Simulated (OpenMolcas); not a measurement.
**AlH2O (SMILES [O][AlH2]): a chain of runs**

Aim: a single-point energy (doublet AlH2O, UHF/ANO-R0), then the energy (doublet AlH2O, CASSCF(5,5)/ANO-R2), then the energy (doublet AlH2O, CASPT2[IPEA 0](5,5)/ANO-R2), then a calculation of the kind “spin-orbit” (doublet AlH2O, CASPT2(5,5)/ANO-R2), then the energy (doublet AlH2O, CASPT2[IPEA 0.1](5,5)/ANO-R2), then a single-point energy (singlet AlH2O+, SC-NEVPT2(4,5)/ANO-R2) of AlH2O. 

Program for the calculation: OpenMolcas 26.06.

1 further run of the same task is left out (it didn't finish).

### 1 The system as given

AlH2O: 4 atoms, total charge 0, spin state doublet. SMILES: `[O][AlH2]`. The shape is that of a PBE0-D4/def2-TZVP optimisation.

Bond lengths: O1–Al2 1.727 Å, Al2–H3 1.578 Å, Al2–H4 1.578 Å. Angles: O1–Al2–H3 115.8°, O1–Al2–H4 115.8°, H3–Al2–H4 128.3°.

### 2 A single-point energy at UHF/ANO-R0 (sfX2C) (run 1)

The input, step1.input:

```
&gateway
  coord
  4
  angstrom
  O        0.062600      -0.856300       1.401400
  Al       0.011300       0.029900      -0.080400
  H       -1.149600      -0.360800      -1.076000
  H        1.131100       1.126800      -0.265300
  basis=ANO-R0
  group=NoSym

&seward

&scf
  uhf
  spin=2
  prorbitals=1 2
```

Run with:

```sh
$ export MOLCAS_MEM=1860
$ pymolcas step1.input > step1.log
```

The log of the run, cut to the lines that bear on the results:

```text
--- Start Module: gateway ---
[...]
--- Stop Module: gateway /rc=_RC_ALL_IS_WELL_ ---
--- Start Module: seward ---
[...]
      Basis functions           16
--- Stop Module: seward /rc=_RC_ALL_IS_WELL_ ---
--- Start Module: scf ---
[...]
       Convergence after  20 Iterations
[...]
::    Total SCF energy                               -318.0905645647
[...]
      Total spin, S                                     0.5815260811
[...]
      Total electronic charge=   23.000000
      Total            charge=   -0.000000
[...]
      Dipole Moment (debye):
      Origin of the operator (angstrom)=    0.0286   -0.2693    0.4199
                   X=  6.7292E-02               Y= -1.1562E+00               Z=  1.9325E+00           Total=  2.2530E+00
      Quadrupole Moment (debye*angstrom):
[...]
--- Stop Module: scf /rc=_RC_ALL_IS_WELL_ ---
[...]
```

Wall time 1.6 s (1 thread of Intel Xeon 6975P-C (Granite Rapids), shared host); peak memory 0.38 GiB.

### 3 The energy at CASSCF(5,5)/ANO-R2 (sfX2C, RICD fitting) (run 2)

The input, step2.input:

```
>>> EXPORT MOLCAS_PRINT=2

&GATEWAY
 Coord
 4
 angstrom
 O        0.062600      -0.856300       1.401400
 Al       0.011300       0.029900      -0.080400
 H       -1.149600      -0.360800      -1.076000
 H        1.131100       1.126800      -0.265300
 Basis
 ANO-R0
 Group
 NoSym

&SEWARD

&RASSCF
 FileOrb
 $CurrDir/step1.UnaOrb
 Alter
 4
 1 8 10
 1 9 11
 1 13 15
 1 14 16
 Spin
 2
 Nactel
 5 0 0
 Inactive
 9
 Ras2
 5
 OrbListing
 Nothing
>>> COPY $Project.RunFile RUNFIL1
>>> COPY $Project.RasOrb INPORB

&GATEWAY
 Coord
 4
 angstrom
 O        0.062600      -0.856300       1.401400
 Al       0.011300       0.029900      -0.080400
 H       -1.149600      -0.360800      -1.076000
 H        1.131100       1.126800      -0.265300
 Basis
 ANO-R2
 Group
 NoSym
 RICD

&SEWARD
>>> COPY $Project.RunFile RUNFIL2

&EXPBAS

&RASSCF
 FileOrb
 $Project.ExpOrb
 Spin
 2
 Nactel
 5 0 0
 Inactive
 9
 Ras2
 5
 OrbListing
 Nothing
```

Run with:

```sh
$ export MOLCAS_MEM=1860
$ pymolcas step2.input > step2.log
```

The log of the run, cut to the lines that bear on the results:

```text
--- Start Module: gateway ---
[...]
      Basis functions           16
[...]
      Number of active orbitals                  5
[...]
      Spin quantum number                      0.5
[...]
      Active orbitals                            5
[...]
      Number of CSFs                            75
[...]
      Number of root(s) required                 1
[...]
      Convergence after 75 iterations
[...]
      Natural orbitals and occupation numbers for root  1
      sym 1:   1.878912   1.979156   0.999095   0.021745   0.121092
      ************************************************************************************************************************
      *                                                    Final results                                                     *
[...]
::    RASSCF root number  1 Total energy:   -318.11919333
[...]
      Basis functions          103
[...]
      Convergence after 26 iterations
[...]
::    RASSCF root number  1 Total energy:   -318.49033202
[...]
      Dipole Moment (debye):
      Origin of the operator (angstrom)=    0.0286   -0.2693    0.4199
                   X= -1.3129E-01               Y=  8.2646E-01               Z= -1.4984E+00           Total=  1.7162E+00
      Quadrupole Moment (debye*angstrom):
[...]
```

It took 11 s on 1 thread of Intel Xeon 6975P-C (Granite Rapids), shared host; peak memory 0.38 GiB.

### 4 A single-point energy at CASPT2[IPEA 0](5,5)/ANO-R2 (sfX2C, RICD fitting, ipea shift 0 Eh, pt2 variant SS, real shift 0.3 Eh) (run 3)

The input, step3.input:

```
&GATEWAY
  Coord
  4
  angstrom
  O        0.062600      -0.856300       1.401400
  Al       0.011300       0.029900      -0.080400
  H       -1.149600      -0.360800      -1.076000
  H        1.131100       1.126800      -0.265300
  Basis = ANO-R2
  Group = NoSym
  RICD

&SEWARD

&RASSCF
  FileOrb = $CurrDir/step2.RasOrb
  Spin = 2
  Nactel = 5 0 0
  Inactive = 9
  Ras2 = 5
  OrbListing = Nothing

&CASPT2
  IPEA = 0
  Shift = 0.3
```

Run with:

```sh
$ export MOLCAS_MEM=1860
$ pymolcas step3.input > step3.log
```

The log of the run, cut to the lines that bear on the results:

```text
--- Start Module: gateway ---
[...]
      Basis functions          103
[...]
      Number of active orbitals                  5
[...]
      Spin quantum number                      0.5
[...]
      Active orbitals                            5
[...]
      Number of CSFs                            75
[...]
      Number of root(s) required                 1
[...]
      Convergence after 53 iterations
[...]
      printout of CI-coefficients larger than  0.05 for root  1
      energy=    -318.491964
      conf/sym  11111     Coeff  Weight
             1  22u00  -0.99025 0.98059
            30  20u20  -0.08162 0.00666
            41  02u02  -0.05722 0.00327
      Natural orbitals and occupation numbers for root  1
      sym 1:   1.983579   1.978594   1.000135   0.022722   0.014970
      ************************************************************************************************************************
      *                                                    Final results                                                     *
[...]
::    RASSCF root number  1 Total energy:   -318.49196386
[...]
      E2 (Variational):          -0.4419470595
      Total energy:            -318.9339109156
[...]
::    CASPT2 Root  1     Total energy:   -318.93391092
[...]
```

Run time: 15 s. Hardware: 1 thread of Intel Xeon 6975P-C (Granite Rapids), shared host; peak memory 0.12 GiB.

(Continued in part 2 of 3.)
